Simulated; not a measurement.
Input for the program: R-BLYP/def2-TZVPPD on NH3 (SMILES N) with ghost functions. Files ending in .json are basis or fitting sets from the Basis Set Exchange.

Input:
```yaml
crystal:
  periodic: [false, false, false]
  atoms:
    - {symbol: N, position_ang: [0.30393025, -0.18054828, 0.19997360]}
    - {symbol: H, position_ang: [0.10749778, 0.32428454, 1.06416388]}
    - {symbol: H, position_ang: [0.61982082, 0.49512376, -0.48656247]}
    - {symbol: H, position_ang: [-0.57330430, -0.55874761, -0.13961966]}
basis:
  gaussian:
    orbitals: def2-TZVPPD.json
    ghost_atoms:
      - {symbol: C, position_ang: [-0.03222210, -0.68712023, 3.63763162]}
      - {symbol: N, position_ang: [0.17602359, 0.70505111, 3.22945393]}
      - {symbol: H, position_ang: [0.50856537, -1.33967318, 2.95190580]}
      - {symbol: H, position_ang: [-1.09254270, -0.92931948, 3.55153124]}
      - {symbol: H, position_ang: [0.28635991, -0.91652906, 4.66214022]}
      - {symbol: H, position_ang: [1.15350248, 0.95817660, 3.31386143]}
      - {symbol: H, position_ang: [-0.34753208, 1.33930874, 3.82043991]}
hamiltonian:
  xc: {name: BLYP}
scf: {lower_state_search: off}
```

Question: Predict the final total energy.

Answer: -56.5635 hartree.
